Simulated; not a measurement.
Energy of bcc Zr (high-temperature phase) less that of hcp Zr, by level of theory

No measured value is used here.

| level (code) | value (meV/atom) |
|---|---|
| LDA | 45 |
| PBE | 84 |
| PBE-D3(BJ) | ? |
| rVV10 | 85 |
| r²SCAN | 118 |

**Question.** Fill in the missing entries.

**Answer.** 
- PBE-D3(BJ), value (meV/atom): 69

LDA, PBE, PBE-D3(BJ), rVV10, r²SCAN: symmetry holds this phase in the static calculation, where it need not be a minimum. Each level is taken at its own relaxed cell. The program's density-functional and Hartree–Fock values are scalar-relativistic unless marked +SOC, with PAW data made under PBE.
